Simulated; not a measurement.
Born–Oppenheimer molecular dynamics of H8N2Si (11 atoms, charge 0, multiplicity 1). It starts from a rough guess of a transition structure, not a stationary point.

These are results of UKS BHLYP/STO-3G, not measurements.

| Quantity | Value |
| --- | --- |
| ensemble | NVE (velocity Verlet) |
| time step | 0.5 fs |
| steps asked | 150 |
| starting velocities drawn for | 100 K |
| seed | 18874 |

First frame:

```xyz
11
Properties=species:S:1:pos:R:3
Si -0.578 -0.374 0.236
H -0.241 1.469 0.368
H -0.622 -1.736 -0.340
H -1.984 -0.054 0.464
N 0.642 -0.604 1.425
H 0.117 1.483 -0.548
N 0.258 0.531 -1.490
H 0.735 -1.517 1.837
H 0.821 0.110 2.111
H -0.323 0.506 -2.319
H 1.174 0.185 -1.744
```

(1) What does the run give?

(2) What happens to the structure?

(3) How do temperature and energy run in time?

Answers

(1) The run went to its last step.

```yaml
steps_done: 150
time_covered: 75 fs
mean_temperature_over_the_second_half: 2067 K
spread_of_the_potential_energy_over_the_second_half: 26.1 meV per atom
mean_potential_energy_of_the_second_half_above_the_start: -208.3 meV per atom
```

The conserved energy stayed within 0.57 meV per atom of its start (net change -0.056 meV per atom), so the integration is sound. The system heated up, since it started high on the potential surface and ran downhill. A run of 0.075 ps of so small a system gives no equilibrium averages. The orbitals stay closed-shell, which can raise the energy where a bond breaks towards radicals; this wasn't checked here. Limits of this set-up: minimal basis.

(2) The step under study would form Si1–N7, H2–H6 and break Si1–H2, H6–N7. These pairs go: Si1–N7 2.12 → 1.95 Å, H2–H6 0.98 → 0.76 Å, Si1–H2 1.88 → 10.17 Å, H6–N7 1.35 → 9.36 Å. In the last frame they stand as after the step (other bonds may differ from the relaxed reactants and products). It ends as H2 + H6N2Si. Pairs count as bonded within 1.25 times the sum of covalent radii (0.12 Å more for H–H). Another seed would give other details.

(3) 
| time (fs) | T (K) | potential energy less start (eV) | conserved less start (meV/atom) |
| --- | --- | --- | --- |
| 0.0 | 100 | 0.000 | 0.00 |
| 6.0 | 415 | -0.368 | -0.20 |
| 12.0 | 1811 | -1.993 | -0.27 |
| 18.0 | 2519 | -2.816 | -0.14 |
| 24.0 | 1640 | -1.793 | -0.10 |
| 30.0 | 2394 | -2.673 | -0.32 |
| 36.0 | 2111 | -2.340 | -0.11 |
| 42.0 | 1772 | -1.949 | -0.35 |
| 48.0 | 1892 | -2.087 | -0.19 |
| 54.0 | 2425 | -2.709 | -0.37 |
| 60.0 | 1876 | -2.071 | -0.36 |
| 66.0 | 2106 | -2.335 | -0.13 |
| 72.0 | 2416 | -2.698 | -0.29 |

Time of the run: 4.9 min on 1 thread of Arm Neoverse V1 (shared host), peak memory 0.11 GiB.
